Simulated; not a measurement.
Input file:

```yaml
crystal:
  periodic: [false, false, false]
  atoms:
    - {symbol: B, position_ang: [0.000000, 0.000000, 1.224048]}
    - {symbol: C, position_ang: [0.000000, 0.000000, -0.822464]}
    - {symbol: H, position_ang: [0.000000, -1.370159, -1.664191]}
    - {symbol: H, position_ang: [0.000000, 1.370159, -1.664191]}
basis:
  gaussian: {orbitals: pcseg-2, fitting: {mean_field: def2-universal-jkfit}}
magnetization: {spin_polarized: false, initial_magnetization: 1}
correlation: {active_space: {ras: {orbitals: [4, 1, 81], electrons: 9, max_holes: 2, max_particles: 2}, fixed_orbitals: true}}
```

```sh
$ dft run in.yaml --threads 1 --pin off --events-out ev --progress --plain --max-ram 2393MiB
```

Log:

```
186 factors; integrals over basis functions are off by at most 1.4e0 eV
mean field evaluation 1: about -1722.5489 eV, gradient 1.3e1 eV
mean field evaluation 2: about -1723.3575 eV, gradient 7.5e0 eV
mean field evaluation 4: about -1723.8597 eV, gradient 1.5e0 eV
mean field evaluation 8: about -1723.8910 eV, gradient 1.8e-6 eV
mean field evaluation 16: about -1721.4075 eV, gradient 2.4e0 eV
mean field evaluation 32: about -1721.2436 eV, gradient 5.2e-2 eV
mean field -1723.89103708 eV, -63.3518271175 hartree, gradient 1.8e-6 eV, S^2 0.750000; 7 other end points of the search recorded, 0 dependent functions left out
reference -1723.89103708 eV, -63.3518271175 hartree; 7, 6 occupied and 81, 82 virtual orbitals, 186 factors
state -1730.44585967 eV, -63.5927124047 hartree
Total energy: -1730.44585967 eV, -63.5927124047 hartree
```

Ran on 1 thread of Arm Neoverse V1, shared host: 9.5 s wall, 0.29 GiB peak host memory.
